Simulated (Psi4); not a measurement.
# OMP2/def2-TZVPP (density fitting for correlation) run of AlH2F (SMILES [H][Al]([H])[F])

Aim: the vertical ionisation energy of AlH2F at OMP2/def2-TZVPP (density fitting for correlation), from 2 runs. 

The results are computed with Psi4 1.11.

1 further run of the same task is left out (set aside as unsound or not needed).

## 1. The structure to begin with

AlH2F has 4 atoms, charge 0, and is taken as a singlet. SMILES: `[H][Al]([H])[F]`. Geometry: a GFN2-xTB relaxation, a rough one for these elements and not checked as a minimum.

Bond lengths: Al1–F4 1.642 Å, Al1–H2 1.528 Å, Al1–H3 1.528 Å. Angles: H2–Al1–F4 119.2°, H3–Al1–F4 119.2°, H2–Al1–H3 121.7°.

## 2. A single-point energy at OMP2/def2-TZVPP (density fitting for correlation)

The input, input.inp:

```
memory 1.6 GB

molecule {
  0 1
  Al
  H 1 1.528203
  H 1 1.527914 2 121.66971
  F 1 1.641747 3 119.16461 2 -179.82005
  symmetry c1
}

set globals {
  puream true
  e_convergence 1e-09
  d_convergence 1e-08
  scf_type pk
  num_frozen_docc 6
}

energy_value, wavefunction = energy('omp2/def2-TZVPP', return_wfn=True)
```

Command:

```console
$ psi4 -i input.inp -o input.out -n 1
```

input.out:

```text
[...]
  Running in c1 symmetry.
[...]
  Nuclear repulsion =   50.398203909570448
[...]
  Multiplicity = 1
[...]
  Nalpha       = 12
  Nbeta        = 12
[...]
    Number of basis functions: 101
[...]
   @RHF iter   1:  -342.58775395316735   -8.51132e-01   3.84271e-03 DIIS/ADIIS
[...]
   @RHF iter   9:  -342.63599781087379   -3.04681e-11   9.84594e-09 DIIS
[...]
    Orbital Energies [Eh]
    ---------------------
    Doubly Occupied:
       1A    -58.485047     2A    -26.252502     3A     -4.901990
       4A     -3.217785     5A     -3.216057     6A     -3.215036
       7A     -1.539696     8A     -0.682770     9A     -0.627898
      10A     -0.623021    11A     -0.537332    12A     -0.445891
[...]
  @RHF Final Energy:  -342.63599781087379
   => Energetics <=
    Nuclear Repulsion Energy =             50.3982039095704479
    One-Electron Energy =                -578.5783511871306928
    Two-Electron Energy =                 185.5441494666863775
    Total Energy =                       -342.6359978108738460
[...]
 Multipole Moments:
 ------------------------------------------------------------------------------------
     Multipole            Electronic (a.u.)      Nuclear  (a.u.)        Total (a.u.)
 ------------------------------------------------------------------------------------
 L = 1.  Multiply by 2.5417464519 to convert [e a0] to [Debye]
 Dipole X            :         -0.0002379           -0.0042549           -0.0044928
 Dipole Y            :         -2.1199476            2.5737123            0.4537647
 Dipole Z            :         -1.1835937            1.4366289            0.2530353
 Magnitude           :                                                    0.5195666
[...]
	Warning: cc_lambda option is changed to TRUE
	For this residual convergence, default PCG convergence is:     1.00e-07
[...]
	DF-MP2 Total Energy (a.u.)         :  -342.97333464534057
[...]
	DF-MP2 Total Energy (a.u.)         :  -342.97705903566566
[...]
	DF-OMP2 Total Energy (a.u.)        :  -342.97705903564997
[...]
```

It took 17 s on 1 thread of Intel Xeon Platinum 8375C at 2.90GHz (Ice Lake), shared host; peak memory 0.4 GiB.

## 3. The doublet cation at the same level

The input, run_ase.py:

```python
import numpy as np
from ase.calculators.psi4 import Psi4
from ase import Atoms

atoms = Atoms(['Al', 'H', 'H', 'F'], positions=[
    [0.019600, 0.032680, 0.000940],
    [1.546910, -0.017870, 0.014080],
    [-0.738990, 1.358820, -0.019420],
    [-0.827520, -1.373630, 0.004400],
])
calc = Psi4(atoms=atoms, method='omp2', basis='def2-TZVPP', memory='1600MB', num_threads=1, charge=1, multiplicity=2, label='alfh2', reference='uhf')
calc.psi4.set_options({'puream': True, 'e_convergence': 1e-09, 'd_convergence': 1e-08, 'scf_type': 'pk', 'num_frozen_docc': 6, 'maxiter': 200})
atoms.calc = calc

print(f'energy: {atoms.get_potential_energy():.6f} eV')
```

Command:

```console
$ python run_ase.py
```

alfh2.dat:

```text
[...]
  Running in c1 symmetry.
[...]
  Nuclear repulsion =   50.398213572615205
[...]
  Multiplicity = 2
[...]
  Nalpha       = 12
  Nbeta        = 11
[...]
    Number of basis functions: 101
[...]
   @UHF iter   1:  -342.13549722129272   -3.98875e-01   4.11610e-03 ADIIS/DIIS
[...]
   @UHF iter  16:  -342.22612009174452   -1.72804e-11   5.05650e-09 DIIS
[...]
   @S^2 Observed:                8.282660013E-01
[...]
    Orbital Energies [Eh]
    ---------------------
    Alpha Occupied:
       1A    -58.804185     2A    -26.481295     3A     -5.216982
       4A     -3.537325     5A     -3.531286     6A     -3.529105
       7A     -1.762164     8A     -0.958246     9A     -0.881363
      10A     -0.871739    11A     -0.842320    12A     -0.833730
    Alpha Virtual:
      13A     -0.182237    14A     -0.122550    15A     -0.105723
      16A     -0.032383    17A     -0.010303    18A      0.006622
      19A      0.056124    20A      0.083073    21A      0.092745
      22A      0.114074    23A      0.144580    24A      0.180384
      25A      0.223048    26A      0.317749    27A      0.342988
[...]
  @UHF Final Energy:  -342.22612009174452
   => Energetics <=
    Nuclear Repulsion Energy =             50.3982135726152052
    One-Electron Energy =                -571.8283125154152913
    Two-Electron Energy =                 179.2039788510556093
    Total Energy =                       -342.2261200917445194
  UHF NO Occupations:
  HONO-2 :   10  A 1.9998517
  HONO-1 :   11  A 1.9602664
[...]
 Multipole Moments:
 ------------------------------------------------------------------------------------
     Multipole            Electronic (a.u.)      Nuclear  (a.u.)        Total (a.u.)
 ------------------------------------------------------------------------------------
 L = 1.  Multiply by 2.5417464519 to convert [e a0] to [Debye]
 Dipole X            :         -0.2087209            1.5211152            1.3123943
 Dipole Y            :         -0.3488985            2.5246823            2.1757838
 Dipole Z            :          0.0053650           -0.0100376           -0.0046726
 Magnitude           :                                                    2.5409517
[...]
	Warning: cc_lambda option is changed to TRUE
	For this residual convergence, default PCG convergence is:     1.00e-07
[...]
	DF-SCS-MP2 Total Energy (a.u.)     :  -342.53688261239341
	DF-SOS-MP2 Total Energy (a.u.)     :  -342.53543215794440
[...]
	DF-SCS-OMP2 Total Energy (a.u.)    :  -342.54364063848010
	DF-SOS-OMP2 Total Energy (a.u.)    :  -342.51695554639582
	DF-SCS(N)-OMP2 Total Energy (a.u.) :  -342.35813569290343
[...]
	DF-OMP2 Total Energy (a.u.)        :  -342.54705796604799
[...]
```

Standard output:

```text
energy: -9321.180226 eV
```

Wall time 41 s (1 thread of Intel Xeon Platinum 8375C at 2.90GHz (Ice Lake), shared host); peak memory 0.41 GiB.

## 4. Outcome

At OMP2/def2-TZVPP (density fitting for correlation), 6 core orbitals frozen:

| quantity | value |
| --- | --- |
| singlet AlH2F: total energy | -342.97706 Eh |
| singlet AlH2F: HOMO energy (Hartree–Fock orbitals) | -12.13 eV |
| singlet AlH2F: LUMO energy (Hartree–Fock orbitals) | 1.26 eV |
| singlet AlH2F: HOMO–LUMO gap (Hartree–Fock orbitals) | 13.39 eV |
| singlet AlH2F: correlation energy (6 core orbitals frozen) | -341.1 mEh |
| doublet cation: total energy | -342.54706 Eh |
| doublet cation: HOMO energy (Hartree–Fock orbitals) (highest over α and β) | -20.02 eV |
| doublet cation: LUMO energy (Hartree–Fock orbitals) (lowest over α and β) | -10.26 eV |
| doublet cation: correlation energy (6 core orbitals frozen) | -320.9 mEh |
| doublet cation: ⟨S²⟩ of the reference determinant | 0.828 |
| vertical ionisation energy (to the doublet cation) | 11.701 eV |

**Reading.** Removing an electron at fixed nuclei costs 11.70 eV (270 kcal/mol).
